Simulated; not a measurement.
Cohesive energy of pyrite FeS2 at several levels of theory

No measured value is used here.

| level (code) | value (eV/atom) | cell (Å³/atom) |
|---|---|---|
| LDA | ___ | 12.30 |
| PBE | 4.20 | 13.15 |
| PBEsol | 4.86 | 12.57 |
| HSE06 | 3.47 | 13.28 |
| PBE0 | 3.47 | 13.30 |

Task: Fill in the missing entries.

Result: 
- LDA, value (eV/atom): 5.56

HSE06, PBE0: the free atom's electronic state is in doubt. Each level is taken at its own relaxed cell. Cutoffs and k meshes differ between the levels. The program's density-functional and Hartree–Fock values are scalar-relativistic unless marked +SOC, with PAW data made under PBE.
